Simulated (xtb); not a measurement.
F, charge +1, singlet (a state made from the parent by changing its charge); GFN2-xTB run with xtb.

The xtb input:
```
$ xtb mol.xyz --gfn 2 --chrg 1 --uhf 0 --json

# file mol.xyz
1

F      0.00000000     0.00000000     0.00000000
```

Output, abridged:

```
   ID    Z sym.   atoms
    1    9 F      1

           -------------------------------------------------
          |                Calculation Setup                |
           -------------------------------------------------

           -------------------------------------------------
          |                 G F N 2 - x T B                 |
           -------------------------------------------------

          ...................................................
          :                      SETUP                      :
          :.................................................:
          :  # basis functions                   4          :
          :  # atomic orbitals                   4          :
          :  # shells                            2          :
          :  # electrons                         6          :
          :  max. iterations                   250          :
          :  Hamiltonian                  GFN2-xTB          :
          :  restarted?                      false          :
          :  GBSA solvation                  false          :
          :  PC potential                    false          :
          :  electronic temp.          300.0000000     K    :
          :  accuracy                    1.0000000          :
          :  -> integral cutoff          0.2500000E+02      :
          :  -> integral neglect         0.1000000E-07      :
          :  -> SCF convergence          0.1000000E-05 Eh   :
          :  -> wf. convergence          0.1000000E-03 e    :
          :  Broyden damping             0.4000000          :
          :  net charge                          1          :
          :  unpaired electrons                  0          :
          ...................................................

 iter      E             dE          RMSdq      gap      omega  full diag
   1     -3.7083709 -0.370837E+01  0.404E+00    0.00       0.0  T
   2     -3.7083709  0.000000E+00  0.323E+00    0.00       0.0  T
   3     -3.7083709  0.000000E+00  0.249E+00    0.00       0.0  T
   4     -3.7083709  0.000000E+00  0.199E+00    0.00       0.0  T
   5     -3.7083709  0.000000E+00  0.159E+00    0.00       0.0  T
   6     -3.7083709  0.000000E+00  0.127E+00    0.00       0.0  T
   7     -3.7083709  0.000000E+00  0.102E+00    0.00       0.0  T
   8     -3.7083709  0.000000E+00  0.816E-01    0.00       0.0  T
   9     -3.7083709  0.000000E+00  0.652E-01    0.00       0.0  T
  10     -3.7083709  0.000000E+00  0.522E-01    0.00       0.0  T
  11     -3.7083709  0.000000E+00  0.418E-01    0.00       0.0  T
  12     -3.7083709  0.000000E+00  0.334E-01    0.00       0.0  T
  13     -3.7083709  0.000000E+00  0.267E-01    0.00       0.0  T
  14     -3.7083709  0.000000E+00  0.214E-01    0.00       0.0  T
  15     -3.7083709  0.000000E+00  0.171E-01    0.00       0.0  T
  16     -3.7083709  0.000000E+00  0.137E-01    0.00       0.0  T
  17     -3.7083709  0.000000E+00  0.109E-01    0.00       0.0  T
  18     -3.7083709  0.000000E+00  0.876E-02    0.00       0.0  T
  19     -3.7083709  0.000000E+00  0.701E-02    0.00       0.0  T
  20     -3.7083709  0.000000E+00  0.560E-02    0.00       0.0  T
  21     -3.7083709  0.000000E+00  0.448E-02    0.00       0.0  T
  22     -3.7083709  0.000000E+00  0.359E-02    0.00       0.0  T
  23     -3.7083709  0.000000E+00  0.287E-02    0.00       0.0  T
  24     -3.7083709  0.000000E+00  0.230E-02    0.00       0.0  T
  25     -3.7083709  0.000000E+00  0.184E-02    0.00       0.0  T
  26     -3.7083709  0.000000E+00  0.147E-02    0.00       0.0  T
  27     -3.7083709  0.000000E+00  0.118E-02    0.00       0.0  T
  28     -3.7083709  0.000000E+00  0.940E-03    0.00       0.0  T
  29     -3.7083709  0.000000E+00  0.752E-03    0.00       0.0  T
  30     -3.7083709  0.000000E+00  0.602E-03    0.00       0.0  T
  31     -3.7083709  0.000000E+00  0.481E-03    0.00       0.0  T
  32     -3.7083709  0.000000E+00  0.385E-03    0.00       0.0  T
  33     -3.7083709  0.000000E+00  0.308E-03    0.00       0.0  T
  34     -3.7083709  0.000000E+00  0.247E-03    0.00       0.0  T
  35     -3.7083709  0.000000E+00  0.197E-03    0.00       0.0  T
  36     -3.7083709  0.000000E+00  0.158E-03    0.00       0.0  T
  37     -3.7083709  0.000000E+00  0.126E-03    0.00       0.0  T
  38     -3.7083709  0.000000E+00  0.101E-03    0.00       0.0  T
  39     -3.7083709  0.000000E+00  0.808E-04    0.00       0.0  T
  40     -3.7083709  0.000000E+00  0.646E-04    0.00       0.0  T

   *** convergence criteria satisfied after 40 iterations ***

         :::::::::::::::::::::::::::::::::::::::::::::::::::::
         ::                     SUMMARY                     ::
         :::::::::::::::::::::::::::::::::::::::::::::::::::::
         :: total energy              -3.708370856809 Eh    ::
         :: gradient norm              0.000000000000 Eh/a0 ::
         :: HOMO-LUMO gap              0.000000000000 eV    ::
         ::.................................................::
         :: SCC energy                -3.708370856809 Eh    ::
         :: -> isotropic ES            0.334106976838 Eh    ::
         :: -> anisotropic ES          0.000000000000 Eh    ::
         :: -> anisotropic XC         -0.000000000000 Eh    ::
         :: -> dispersion              0.000000000000 Eh    ::
         :: repulsion energy           0.000000000000 Eh    ::
         :: add. restraining           0.000000000000 Eh    ::
         :: total charge               1.000000000000 e     ::
         :::::::::::::::::::::::::::::::::::::::::::::::::::::

           -------------------------------------------------
          |                Property Printout                |
           -------------------------------------------------

    * Orbital Energies and Occupations

         #    Occupation            Energy/Eh            Energy/eV
      -------------------------------------------------------------
         1        2.0000           -1.4381660             -39.1345
         2        1.3333           -1.2706519             -34.5762
         3        1.3333           -1.2706519             -34.5762 (HOMO)
         4        1.3333           -1.2706519             -34.5762 (LUMO)
      -------------------------------------------------------------
                  HL-Gap            0.0000000 Eh            0.0000 eV
             Fermi-level           -1.2699934 Eh          -34.5583 eV

     #   Z          covCN         q      C6AA      α(0)
     1   9 F        0.000     1.000     4.120     2.364

 Mol. C6AA /au·bohr⁶  :          4.120426
 Mol. C8AA /au·bohr⁸  :         70.505636
 Mol. α(0) /au        :          2.364245

Wiberg/Mayer (AO) data.
largest (>0.10) Wiberg bond orders for each atom

 ---------------------------------------------------------------------------
     #   Z sym  total        # sym  WBO       # sym  WBO       # sym  WBO
 ---------------------------------------------------------------------------
     1   9 F    0.000
 ---------------------------------------------------------------------------

molecular dipole:
                 x           y           z       tot (Debye)
 q only:        0.000       0.000       0.000
   full:        0.000       0.000       0.000       0.000
molecular quadrupole (traceless):
                xx          xy          yy          xz          yz          zz
 q only:        0.000       0.000       0.000       0.000       0.000       0.000
  q+dip:        0.000       0.000       0.000       0.000       0.000       0.000
   full:        0.000       0.000      -0.000       0.000       0.000      -0.000

           -------------------------------------------------
          | TOTAL ENERGY               -3.708370856809 Eh   |
          | GRADIENT NORM               0.000000000000 Eh/α |
          | HOMO-LUMO GAP               0.000000000000 eV   |
           -------------------------------------------------

normal termination of xtb
```
